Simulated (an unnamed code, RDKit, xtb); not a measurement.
# Isomers of C3H4OS, a sample narrowed down

Which of a sample of isomers of C3H4OS is the most stable in the gas at 298.15 K, and what are its properties? The sample is small against all isomers, and the most stable one of this formula need not be in it.

The funnel: GFN2-xTB relaxations, single points with a density functional, relaxations at PBE0-D3(BJ)/def2-SVP, harmonic vibrations, and a last energy at a higher level. All values are calculated.

## 1. Drawing up candidates

Isomers were taken from a list of plausible structures; this is a sample, not all of them. That gives 3 candidates.

```
label     SMILES     spin
 c225  O=C/C=C\S  singlet
 c865  O=C/C=C/S  singlet
 c895  C=C(S)C=O  singlet
```

Candidates are built by distance geometry, with a force field where one applies, in up to four conformers (letters a to d).

## 2. Cheap relaxation of all starts

All 6 starts are relaxed the same way. One of them, c225b (taken from a list of positional isomers, embedded by distance geometry and MMFF94), in full:

The input, start.xyz:

```xyz
9
c225b
C     -1.174388    -0.441389     1.776763
C      0.019529    -0.056316     1.046593
C      0.600769    -0.665561    -0.009913
O     -2.002618    -1.319097     1.476151
S     -0.072681    -2.048023    -0.863922
H     -1.405195     0.290852     2.610381
H      0.538820     0.808334     1.434044
H      1.523529    -0.233509    -0.421479
H      0.876960    -2.156178    -1.796497
```

Run with:

```bash
xtb start.xyz --gfn 2 --opt
```

What it wrote, cut to the lines that bear on the results:

```text
* xtb version 6.7.1
[...]
          :  # basis functions                  30          :
[...]
          :  # electrons                        28          :
[...]
          :  Hamiltonian                  GFN2-xTB          :
[...]
          :  net charge                          0          :
          :  unpaired electrons                  0          :
[...]
   *** convergence criteria satisfied after 11 iterations ***
[...]
   *** GEOMETRY OPTIMIZATION CONVERGED AFTER 10 ITERATIONS ***
[...]
   *** convergence criteria satisfied after 3 iterations ***
[...]
         ::                     SUMMARY                     ::
         :::::::::::::::::::::::::::::::::::::::::::::::::::::
         :: total energy             -15.717193539812 Eh    ::
         :: gradient norm              0.000597322400 Eh/a0 ::
         :: HOMO-LUMO gap              2.694020041558 eV    ::
         ::.................................................::
         :: SCC energy               -15.893496668299 Eh    ::
         :: -> isotropic ES            0.024690028265 Eh    ::
         :: -> anisotropic ES          0.001546722456 Eh    ::
         :: -> anisotropic XC          0.005218427367 Eh    ::
         :: -> dispersion             -0.005674535701 Eh    ::
         :: repulsion energy           0.176303128487 Eh    ::
         :: add. restraining           0.000000000000 Eh    ::
         :: total charge              -0.000000000000 e     ::
         :::::::::::::::::::::::::::::::::::::::::::::::::::::
[...]
        14        2.0000           -0.3950177             -10.7490 (HOMO)
        15                         -0.2960142              -8.0550 (LUMO)
[...]
     #   Z          covCN         q      C6AA      α(0)
     1   6 C        2.785     0.203    23.689     7.972
     2   6 C        2.960    -0.077    29.926     8.973
     3   6 C        2.901     0.028    27.387     8.581
     4   8 O        0.966    -0.329    20.255     6.037
     5  16 S        2.082    -0.080   144.373    20.223
     6   1 H        0.923     0.017     2.775     2.605
     7   1 H        0.926     0.049     2.334     2.389
     8   1 H        0.926     0.060     2.197     2.318
     9   1 H        0.921     0.129     1.545     1.944
[...]
     #   Z sym  total        # sym  WBO       # sym  WBO       # sym  WBO
 ---------------------------------------------------------------------------
     1   6 C    3.940 --     4 O    1.760     2 C    1.157     6 H    0.938
     2   6 C    3.985 --     3 C    1.673     1 C    1.157     7 H    0.965
                             5 S    0.120
     3   6 C    3.973 --     2 C    1.673     5 S    1.217     8 H    0.969
     4   8 O    2.164 --     1 C    1.760     5 S    0.202
     5  16 S    2.585 --     3 C    1.217     9 H    0.953     4 O    0.202
                             2 C    0.120
     6   1 H    1.000 --     1 C    0.938
     7   1 H    0.998 --     2 C    0.965
     8   1 H    0.996 --     3 C    0.969
     9   1 H    0.983 --     5 S    0.953
 ---------------------------------------------------------------------------
[...]
molecular dipole:
                 x           y           z       tot (Debye)
 q only:        1.026       0.484      -0.399
   full:        1.202       0.826      -0.208       3.745
molecular quadrupole (traceless):
[...]
          | TOTAL ENERGY              -15.717193539812 Eh   |
          | GRADIENT NORM               0.000597322400 Eh/α |
          | HOMO-LUMO GAP               2.694020041558 eV   |
           -------------------------------------------------
[...]
```

## 3. The minima found

6 of the 6 relaxations converged. 6 distinct structures remain:

| label | start | SMILES after | spin | energy (kcal/mol) |
| --- | --- | --- | --- | --- |
| c225b | drawn | O=C/C=C\S | singlet | 0.0 |
| c865b | drawn | O=C/C=C/S | singlet | 0.8 |
| c865a | drawn | O=C/C=C/S | singlet | 1.3 |
| c225a | drawn | O=C/C=C\S | singlet | 1.4 |
| c895a | drawn | C=C(S)C=O | singlet | 3.8 |
| c895b | drawn | C=C(S)C=O | singlet | 5.0 |

## 4. Single points on the low minima

A choice of the minima (the low ones first, few conformers of a pattern, up to a cap) and the lowest that fell apart get a single point at r2SCAN-D4/def2-SVP on the tight-binding geometry, and one at HF/STO-3G for comparison. Some singlets are also tried as triplets at the same geometry (label ending in t). The first, c225b:

The input, input.yaml:

```yaml
crystal:
  periodic: [false, false, false]
  atoms:
    - {symbol: C, position_ang: [-1.125428, -0.434731, 1.657322]}
    - {symbol: C, position_ang: [0.102724, 0.049789, 1.088723]}
    - {symbol: C, position_ang: [0.592202, -0.603562, 0.013231]}
    - {symbol: O, position_ang: [-1.712945, -1.397612, 1.198629]}
    - {symbol: S, position_ang: [-0.226455, -1.970269, -0.645924]}
    - {symbol: H, position_ang: [-1.517619, 0.106209, 2.533760]}
    - {symbol: H, position_ang: [0.603073, 0.902869, 1.514276]}
    - {symbol: H, position_ang: [1.505410, -0.307110, -0.473154]}
    - {symbol: H, position_ang: [0.683763, -2.166469, -1.634743]}
basis:
  gaussian:
    orbitals: def2-SVP
output: {orbitals: {seedname: orbitals}}
scf:
  lower_state_search: "off"
hamiltonian:
  xc: r2scan
  dispersion: d4
```

Run with:

```bash
dft run input.yaml --threads 2 --pin off --max-ram 5220MiB --events-out events.jsonl --progress --plain --runs-dir runs
```

What it wrote, cut to the lines that bear on the results:

```text
Warning: RAYON_NUM_THREADS=2 ignored (pool sized by the plan → 2); use --threads N
Functional definition: r2SCAN
  name "r2SCAN"
[...]
1054 factors; their error is unknown
[...]
mean field -16046.64754814 eV, -589.7034205857 hartree, gradient 7.5e-6 eV, S^2 0.000000; 0 other end points of the search recorded, 0 dependent functions left out
reference -16046.64755617 eV, -589.7034208809 hartree; 23, 23 occupied and 71, 71 virtual orbitals, 1054 factors
Total energy: -16046.69752537 eV, -589.7052572152 hartree
Checks for a lower state left out: stability, starts, cluster_reference, orbital_swaps, neighbouring_geometries, increment
```

Wall time 3.3 s (2 threads of Intel Xeon at 2.50GHz (Skylake/Cascade Lake), shared host); peak memory 0.13 GiB.

Relative energies in kcal/mol, each column from its lowest structure that stays in one piece:

```csv
label,SMILES,spin,GFN2-xTB,HF/STO-3G,r2SCAN-D4/def2-SVP
c865a,O=C/C=C/S,singlet,1.3,0.2,0.0
c865b,O=C/C=C/S,singlet,0.8,0.0,0.3
c225b,O=C/C=C\S,singlet,0.0,7.1,0.8
c225a,O=C/C=C\S,singlet,1.4,3.1,2.3
c895b,C=C(S)C=O,singlet,5.0,1.6,2.8
c895a,C=C(S)C=O,singlet,3.8,2.0,5.1
c865at,O=C/C=C/S,triplet,–,–,69.3
```

## 5. Refinement at PBE0-D3(BJ)/def2-SVP

3 candidates are relaxed at PBE0-D3(BJ)/def2-SVP (chosen among the lowest in one piece, one conformer a pattern). The first, c865a:

The input, input.yaml:

```yaml
crystal:
  periodic: [false, false, false]
  atoms:
    - symbol: C
      position_ang: [-2.382582, 1.624769, 0.974548]
    - symbol: C
      position_ang: [-1.221456, 0.756034, 1.041203]
    - symbol: C
      position_ang: [-1.163123, -0.396583, 0.362920]
    - symbol: O
      position_ang: [-2.499426, 2.671796, 1.561647]
    - symbol: S
      position_ang: [0.208174, -1.466687, 0.417687]
    - symbol: H
      position_ang: [-3.192216, 1.243181, 0.318731]
    - symbol: H
      position_ang: [-0.400907, 1.078858, 1.665477]
    - symbol: H
      position_ang: [-1.981857, -0.723617, -0.260016]
    - symbol: H
      position_ang: [-0.284874, -2.393256, -0.405452]
basis:
  gaussian:
    orbitals: def2-SVP
hamiltonian:
  xc: {name: PBE0}
  dispersion: d3bj
scf:
  lower_state_search: "off"
relax:
  f_tol: 0.003
```

Run with:

```bash
dft run input.yaml --threads 2 --pin off --max-ram 5220MiB --events-out events.jsonl --progress --plain --runs-dir runs
```

What it wrote, cut to the lines that bear on the results:

```text
Warning: RAYON_NUM_THREADS=2 ignored (pool sized by the plan → 2); use --threads N
[...]
Functional definition: PBE0
  name "PBE0"
[...]
1034 factors; integrals over basis functions are off by at most 2.6e-4 eV
[...]
mean field -16040.58255670 eV, -589.4805362615 hartree, gradient 1.3e-6 eV, S^2 0.000000; 0 other end points of the search recorded, 0 dependent functions left out
[...]
reference -16040.58257703 eV, -589.4805370086 hartree; 23, 23 occupied and 71, 71 virtual orbitals, 1034 factors
relax step   1: F+E_penalty+E_count = -16040.74962994 eV  Δ(F+E_penalty+E_count) = +0.000e0 eV  max|allowed force component| = 5.182e-1 eV/Å  Δτ_max = 0.0000 Å  (18 SCF iters, accepted)
[...]
relax step   7: F+E_penalty+E_count = -16040.77479520 eV  Δ(F+E_penalty+E_count) = -3.561e-6 eV  max|allowed force component| = 9.482e-3 eV/Å  Δτ_max = 0.0010 Å  (14 SCF iters, accepted)
[...]
Atom 0 at    -2.383062     1.614206     0.968203 Å, force    -0.000140    -0.000150    -0.000114 eV/Å
Atom 1 at    -1.195401     0.765704     1.061990 Å, force    -0.000108     0.000470     0.000287 eV/Å
Atom 2 at    -1.142806    -0.392884     0.377388 Å, force    -0.000072     0.000690     0.000374 eV/Å
Atom 3 at    -2.525738     2.666586     1.541006 Å, force     0.000452    -0.000503    -0.000141 eV/Å
Atom 4 at     0.206491    -1.485790     0.404761 Å, force     0.000123    -0.000091     0.000022 eV/Å
Atom 5 at    -3.187499     1.203634     0.299220 Å, force     0.000062    -0.000056     0.000004 eV/Å
Atom 6 at    -0.377606     1.114638     1.699978 Å, force    -0.000070    -0.000049    -0.000080 eV/Å
Atom 7 at    -1.996791    -0.685317    -0.244606 Å, force    -0.000202    -0.000257    -0.000267 eV/Å
Atom 8 at    -0.315855    -2.406281    -0.431195 Å, force    -0.000045    -0.000053    -0.000086 eV/Å
Dipole moment:     0.107942    -0.778506    -0.422428 e Å
Checks for a lower state left out: stability, starts, cluster_reference, orbital_swaps, neighbouring_geometries, increment
```

Run time: 28 s. Hardware: 2 threads of Intel Xeon at 2.50GHz (Skylake/Cascade Lake), shared host; peak memory 0.18 GiB.

Energy change by step (eV): 0.0000, -0.0208, -0.0235, -0.0236, -0.0240, -0.0252, -0.0252, -0.0252.

After the run. Bond lengths: C1–C2 1.463 Å, C2–C3 1.347 Å, C1–O4 1.207 Å, C3–S5 1.737 Å, C1–H6 1.124 Å, C2–H7 1.094 Å, C3–H8 1.096 Å, S5–H9 1.349 Å. Angles: C1–C2–C3 119.9°, C2–C1–O4 124.9°, C2–C3–S5 124.3°, C1–C2–H7 117.3°, C3–C2–H7 122.8°, C2–C1–H6 114.0°, O4–C1–H6 121.1°, C2–C3–H8 119.2°, S5–C3–H8 116.5°, C3–S5–H9 96.8°.

## 6. Ranking at PBE0-D3(BJ)/def2-SVP

```csv
label,spin,r2SCAN-D4/def2-SVP (kcal/mol),"PBE0-D3(BJ)/def2-SVP, relaxed (kcal/mol)",time
c225b,singlet,0.8,0.0,31 s
c865a,singlet,0.0,0.7,28 s
c895b,singlet,2.8,2.9,26 s
```

c225b: Bond lengths: C1–C2 1.455 Å, C2–C3 1.354 Å, C1–O4 1.215 Å, C3–S5 1.733 Å, C1–H6 1.117 Å, C2–H7 1.092 Å, C3–H8 1.093 Å, S5–H9 1.356 Å. Angles: C1–C2–C3 121.2°, C2–C1–O4 122.9°, C2–C3–S5 124.7°, C1–C2–H7 119.4°, C3–C2–H7 119.4°, C2–C1–H6 116.4°, O4–C1–H6 120.7°, C2–C3–H8 119.4°, S5–C3–H8 115.9°, C3–S5–H9 94.1°.

c865a: Bond lengths: C1–C2 1.463 Å, C2–C3 1.347 Å, C1–O4 1.207 Å, C3–S5 1.737 Å, C1–H6 1.124 Å, C2–H7 1.094 Å, C3–H8 1.096 Å, S5–H9 1.349 Å. Angles: C1–C2–C3 119.9°, C2–C1–O4 124.9°, C2–C3–S5 124.3°, C1–C2–H7 117.3°, C3–C2–H7 122.8°, C2–C1–H6 114.0°, O4–C1–H6 121.1°, C2–C3–H8 119.2°, S5–C3–H8 116.5°, C3–S5–H9 96.8°.

c895b: Bond lengths: C1–C2 1.344 Å, C2–C3 1.483 Å, C3–O4 1.202 Å, C2–S5 1.757 Å, C1–H6 1.092 Å, C1–H7 1.094 Å, S5–H8 1.351 Å, C3–H9 1.119 Å. Angles: C1–C2–C3 119.1°, C1–C2–S5 128.4°, C3–C2–S5 112.6°, C2–C3–O4 123.9°, C2–C1–H6 123.2°, C2–C1–H7 119.3°, C2–C3–H9 113.9°, O4–C3–H9 122.2°, C2–S5–H8 95.4°, H6–C1–H7 117.6°.

[end of part 1 of 2]
